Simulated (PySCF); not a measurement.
Donors bound to In(H)3. All species are isolated molecules in the gas phase. One relaxed conformer stands for each flexible species; it need not be the lowest. Strings in code marks are SMILES.

These are PBE-D3(BJ)/def2-TZVP // PBE0-D4/def2-SVP in PySCF values and carry that method's errors. Excitations are Tamm–Dancoff values on a coarser integration grid. The basis has no diffuse functions, so Rydberg states are missing or too high.

```tsv
species	dipole moment (D)	HOMO–LUMO gap (eV)	LUMO (eV)	S1 excitation (TDA) (eV)	S1 oscillator strength
free base H2O	?	?	-0.06	–	–
free base O(CH3)2	?	6.40	–	6.48	0.058
adduct with NCH ([In(H)3(NCH)])	5.37	4.13	-2.09	4.13	0.000
free base NCH (`C#N`)	?	8.07	?	8.07	0.000
adduct with CH3CN ([In(H)3(CH3CN)])	7.12	4.52	-1.45	4.52	0.000
free base H2S	1.13	?	-0.48	–	–
```

**Question.** Fill in the missing entries.

**Answer.** 
- free base H2O, dipole moment (D): 2.05
- free base H2O, HOMO–LUMO gap (eV): 6.92
- free base O(CH3)2, dipole moment (D): 1.06
- free base NCH (`C#N`), dipole moment (D): 2.94
- free base NCH (`C#N`), LUMO (eV): -0.93
- free base H2S, HOMO–LUMO gap (eV): 5.71
